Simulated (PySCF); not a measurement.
**Nonlinear optical response: `O=C/C=C\[O-]`, [C3H3O2]-, charge -1**

Geometry:
| atom | x (Å) | y (Å) | z (Å) |
| --- | --- | --- | --- |
| O1 | -2.367 | -0.491 | -0.221 |
| C2 | -1.298 | 0.074 | 0.054 |
| C3 | 0.008 | -0.399 | -0.171 |
| C4 | 1.176 | 0.310 | 0.174 |
| O5 | 1.303 | 1.420 | 0.709 |
| H6 | -1.329 | 1.076 | 0.537 |
| H7 | 0.129 | -1.373 | -0.641 |
| H8 | 2.115 | -0.248 | -0.093 |

Total charge -1.

Computed, not measured: quadratic response CAM-B3LYP/aug-cc-pVTZ first hyperpolarisability, Taylor convention, gas phase in PySCF. Geometry: PBE0-D3(BJ)/def2-TZVP.

For a gas-phase anion, states above the detachment energy (about 2.4 eV, taken as minus the energy of the highest occupied orbital) lie in the continuum and depend on the basis.

Give β for the processes computed.

In au, Taylor convention; the vector part is βᵢ = ⅓ Σⱼ (βᵢⱼⱼ + βⱼᵢⱼ + βⱼⱼᵢ):
| process | λ (nm) | β vector norm | β HRS | depolarisation ratio |
| --- | --- | --- | --- | --- |
| static β(0;0,0) | ∞ | 508.5 | 199.9 | 6.08 |
| second harmonic β(−2ω;ω,ω) | 1907 | 566.8 | 222.5 | 6.11 |
| Pockels β(−ω;ω,0) | 1907 | 526.6 | – | – |
| second harmonic β(−2ω;ω,ω) | 1064 | 755.9 | 295.6 | 6.38 |
| Pockels β(−ω;ω,0) | 1064 | 571.3 | – | – |

Which lowest excitations and polarisabilities go with it?

S1 3.57 eV (f = 0.009); S2 4.05 eV (f = 0.000); S3 4.13 eV (f = 0.001); isotropic α 62.3 au static, 62.7 au at 1907 nm, 63.7 au at 1064 nm, 64.1 au at 953.5 nm, 69.2 au at 532 nm.

Timing: the PySCF run behind this (8 atoms in its input) took 38 s of wall time on one thread of Arm Neoverse V1, with a peak memory of 0.9 GiB. The host was shared with other jobs.
